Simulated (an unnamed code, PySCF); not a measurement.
Gas-phase enthalpy of formation at 298 K, by the atomisation route, of OCC(F)(F)F (SMILES; C2H3F3O, 2,2,2-trifluoroethanol). Each molecule is optimised on its own at B3LYP-D3(BJ)/def2-TZVP (unnamed code), one conformer each, not searched for the lowest. Correlated levels leave the core frozen unless marked. Open shells are spin-unrestricted. No spin-orbit coupling. No relativistic terms. CBS marks a two-point X^-3 extrapolation of the correlation energy; Hartree-Fock from the larger set. [CCSD(T)-MP2]/basis is that difference in the basis named. Thermal terms are rigid-rotor harmonic-oscillator values from B3LYP-D3(BJ) frequencies (PySCF) at 298.15 K and 1 atm. 1 Eh = 627.5095 kcal/mol.

| species | count | E, RI-MP2/CBS(cc-pVTZ,cc-pVQZ)+[CCSD(T)-MP2]/cc-pVTZ (unnamed code) (Eh) | E, PBE/def2-TZVPD (unnamed code) (Eh) | measured ΔHf at 0 K (kcal/mol) | H(298) - H(0) of the element (kcal/mol) |
|---|---|---|---|---|---|
| OCC(F)(F)F | 1 | -452.44814 | -452.52163 | - | - |
| C atom | 2 | -37.79136 | -37.79605 | 169.98 | 0.25 |
| F atom | 3 | -99.66587 | -99.67049 | 18.47 | 1.05 |
| H atom | 3 | -0.49995 | -0.49962 | 51.63 | 1.01 |
| O atom | 1 | -75.00444 | -75.01069 | 58.99 | 1.04 |

Molecule: zero-point energy 35.94, H(298) - H(0) 4.26 kcal/mol. The route leaves out scalar relativity and anharmonic zero-point terms, the atoms' spin-orbit terms, and in the frozen-core level the core correlation. Atomic data: G2/97 table in ASE.

Measured: -212.3 kcal/mol (CRC Handbook, as tabulated in the package chemicals). This is an older compilation, not checked against later work.

Q: Work out De, D0 and ΔHf at 0 and 298 K at both levels, and their errors against the measured value.

A: 
The atoms' values sum to 609.25 (0 K) and 7.72 (thermal), in kcal/mol.
- RI-MP2/CBS(cc-pVTZ,cc-pVQZ)+[CCSD(T)-MP2]/cc-pVTZ: De = 855.62; D0 = 855.62 - 35.94 = 819.68; ΔHf(0 K) = 609.25 - 819.68 = -210.43; ΔHf(298 K) = -210.43 + 4.26 - 7.72 = -213.89; error -1.6.
- PBE/def2-TZVPD: De = 883.85; D0 = 883.85 - 35.94 = 847.91; ΔHf(0 K) = 609.25 - 847.91 = -238.66; ΔHf(298 K) = -238.66 + 4.26 - 7.72 = -242.12; error -29.8.
